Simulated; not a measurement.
Program: an electronic-structure code.

input.yaml

```yaml
crystal:
  periodic: [false, false, false]
  atoms:
    - { symbol: O, position_ang: [-1.125886, -0.361933, -0.315676] }
    - { symbol: B, position_ang: [0.077218, 0.225367, -0.169164] }
    - { symbol: O, position_ang: [0.981565, -0.26399, 0.700934] }
    - { symbol: H, position_ang: [-1.678838, 0.080571, -0.96505] }
    - { symbol: H, position_ang: [1.795741, 0.246385, 0.707456] }
magnetization:
  spin_polarized: true
  initial_magnetization: 1
basis:
  gaussian: { orbitals: def2-SVP }
hamiltonian:
  xc: pbe0
neb:
  order_check: false
  images: 5
  f_tol: 0.05
  max_iterations: 3
  final_atoms:
    - { symbol: O, position_ang: [-0.92537629, -0.35349879, -0.2176423] }
    - { symbol: B, position_ang: [0.13352174, 0.47865397, -0.3477959] }
    - { symbol: O, position_ang: [1.26534244, 0.33651906, 0.35684471] }
    - { symbol: H, position_ang: [-1.65698407, -0.11433822, -0.79420315] }
    - { symbol: H, position_ang: [1.23329618, -0.42093601, 0.96129664] }
  initial_path: idpp
  relax_end_points: true
```

Command:

```bash
$ dft run input.yaml --threads 1 --pin off --max-ram 2048MiB --backend cpu --events-out ev --progress --plain --runs-dir out
```

**Question.** Does this input run?

**Answer.** The program refused the input.

```
Error: invalid value for `basis.gaussian`: such a run doesn't read neb.relax_end_points; remove what it names
```

Timing: the PBE0/def2-SVP path search behind this (5 atoms in its input) lasted 0.03 s of wall time on one thread of Arm Neoverse V1. The host was shared with other jobs. The program was a development build.
